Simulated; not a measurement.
Born–Oppenheimer molecular dynamics of BH$_{3}$O (5 atoms, charge 0, multiplicity 1). It starts from a relaxed structure.

All numbers below come from an electronic-structure code, RKS PBE0/STO-3G.

```yaml
ensemble: NVT, Langevin thermostat
time_step: 2.5 fs
steps_asked: 40
set_temperature: 700 K
friction: 0.05 /fs
seed: 59088
```

First frame:

```xyz
5
Properties=species:S:1:pos:R:3
B -0.042 -0.069 -0.077
H 0.124 -0.170 1.082
O 0.928 -0.352 -0.968
H 1.767 -0.647 -0.482
H -1.066 0.286 -0.525
```

What does the run give?

The run went to its last step.

```json
{
  "steps done": "40",
  "time covered": "100 fs",
  "mean temperature over the second half": "3384 K",
  "spread of the potential energy over the second half": "547.4 meV per atom",
  "mean potential energy of the second half above the start": "1354.6 meV per atom"
}
```

The temperature shot up to 17000 K, far beyond the bath's, so the integration failed: the time step of 2.5 fs is too long for the fastest motions that this run met, and the later frames carry no physical meaning.

What happens to the structure?

Parted: O3–H4 1.01 → 8.05 Å. It ends as BH2O + H. Pairs count as bonded within 1.25 times the sum of covalent radii (0.12 Å more for H–H). The details hang on the random start.

How do temperature and energy run in time?


| time (fs) | T (K) | potential energy less start (eV) |
| --- | --- | --- |
| 0.0 | 560 | 0.000 |
| 2.5 | 457 | 0.220 |
| 5.0 | 374 | 0.237 |
| 7.5 | 497 | 0.398 |
| 10.0 | 673 | 0.230 |
| 12.5 | 465 | 0.390 |
| 15.0 | 562 | 0.266 |
| 17.5 | 522 | 0.458 |
| 20.0 | 431 | 0.342 |
| 22.5 | 330 | 0.419 |
| 25.0 | 447 | 0.408 |
| 27.5 | 912 | 0.220 |
| 30.0 | 816 | 0.422 |
| 32.5 | 675 | 0.453 |
| 35.0 | 683 | 0.277 |
| 37.5 | 683 | 0.305 |
| 40.0 | 512 | 0.471 |
| 42.5 | 483 | 0.294 |
| 45.0 | 942 | 0.458 |
| 47.5 | 815 | 1.076 |
| 50.0 | 823 | 0.981 |
| 52.5 | 767 | 1.513 |
| 55.0 | 2036 | 3.143 |
| 57.5 | 714 | 3.926 |
| 60.0 | 3049 | 2.535 |
| 62.5 | 3625 | 3.541 |
| 65.0 | 17389 | 6.422 |
| 67.5 | 11372 | 8.064 |
| 70.0 | 6918 | 8.593 |
| 72.5 | 5061 | 8.516 |
| 75.0 | 3869 | 8.691 |
| 77.5 | 2778 | 8.647 |
| 80.0 | 1849 | 8.736 |
| 82.5 | 1800 | 8.608 |
| 85.0 | 1971 | 8.665 |
| 87.5 | 1833 | 8.688 |
| 90.0 | 2005 | 8.425 |
| 92.5 | 1348 | 8.620 |
| 95.0 | 767 | 8.630 |
| 97.5 | 547 | 8.741 |
| 100.0 | 538 | 8.550 |

The run took 14 s on 1 thread of Arm Neoverse V2, on a shared host, peak memory 0.065 GiB.
